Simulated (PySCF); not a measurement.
**Do core-level shifts follow atomic charges?**

Species: C4H5F.
Geometry (GFN2-xTB, Å), atoms numbered from 1 in this order:
```xyz
10
C4H5F angstrom
F     -1.772    0.848    0.627
C     -0.806    0.414   -0.248
C      0.572    0.994   -0.064
C      1.124   -0.191    0.184
C     -0.170   -0.955    0.107
H     -1.234    0.494   -1.251
H      0.929    2.004   -0.132
H      2.129   -0.526    0.363
H     -0.240   -1.722   -0.663
H     -0.523   -1.354    1.056
```

Binding energies: PySCF 2.14.0, delta-SCF UKS SCAN, pcX-2 on the ionised atom, pcseg-1 elsewhere, spin-free X2C. Charges: PBE0/pcSseg-1 ground-state density, for the ionised atom.

| atom | environment | C 1s (eV) | Mulliken (e) | IAO (e) | Hirshfeld (e) | ESP (e) |
| --- | --- | --- | --- | --- | --- | --- |
| C3 | alkene CH carbon | 290.57 | -0.108 | -0.182 | -0.059 | -0.335 |
| C4 | alkene CH carbon | 290.85 | -0.149 | -0.126 | -0.029 | -0.036 |
| C5 | allylic carbon | 291.00 | -0.157 | -0.286 | -0.081 | -0.282 |
| C2 | sp3 C–F carbon | 293.04 | +0.190 | +0.182 | +0.062 | +0.406 |

Question: Give the correlation coefficient and slope of binding energy on charge for each scheme.

Answer: Mulliken: r = 0.96, slope 6.6 eV per e; ESP: r = 0.93, slope 3.1 eV per e; Hirshfeld: r = 0.92, slope 16.5 eV per e; IAO: r = 0.91, slope 5.1 eV per e. On 4 points no scheme stands out.

Question: The point-charge model writes a binding energy as kq + V + constant, with V the potential of the other atoms' charges at the site. What does it give with the Hirshfeld charges?

Answer: V = Σ 14.40 eV Å × q/r over all other atoms: +0.74 eV at C3, +0.28 eV at C4, +1.13 eV at C5, -1.19 eV at C2. Fitting binding energy − V to q gives k = 32.6 eV per e and leaves an rms residual of 0.39 eV, against 0.39 eV for the fit on q alone. The model has no term for differences in relaxation between sites.

Geometry: GFN2-xTB; no solvent, vibrations or thermal averaging.

Timing: of two timed runs behind this (inputs of 10 atoms), the shorter took 16 s of wall time and the longer 58 s, on one thread of Arm Neoverse N1. Of these: PBE0/pcSseg-1 NMR shielding, 16 s. The hosts were shared, so the times are rough.
